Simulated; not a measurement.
input.yaml

```yaml
crystal:
  periodic: [false, false, false]
  atoms:
    - { symbol: Si, position_ang: [0.081987, 0.096637, -1.042518] }
    - { symbol: C, position_ang: [1.354647, -0.06073, 1.755214] }
    - { symbol: H, position_ang: [0.333451, -0.486644, 1.75365] }
    - { symbol: H, position_ang: [1.894969, -0.439625, 2.645885] }
    - { symbol: H, position_ang: [1.298218, 1.044361, 1.794813] }
    - { symbol: H, position_ang: [1.903296, -0.366621, 0.840414] }
    - { symbol: "N", position_ang: [-0.933369, 1.454196, -0.647389] }
    - { symbol: H, position_ang: [-1.846827, 1.421512, -0.184235] }
    - { symbol: H, position_ang: [-0.663238, 2.414827, -0.890123] }
    - { symbol: H, position_ang: [-0.904034, -0.948413, -0.448911] }
basis:
  gaussian: { orbitals: def2-SVP }
hamiltonian:
  xc: pbe
  dispersion: d4
relax:
  f_tol: 0.03
  max_steps: 50
```

Command:

```bash
$ dft run input.yaml --threads 1 --pin off --max-ram 2048MiB --backend cpu --events-out ev --progress --plain --runs-dir out
```

Hardware: 1 thread of Arm Neoverse V1, on a shared host.

Q: Roughly how long does this run take, and how much memory?

A: 49 s, with a peak of 0.12 GiB, for 21 ionic steps.
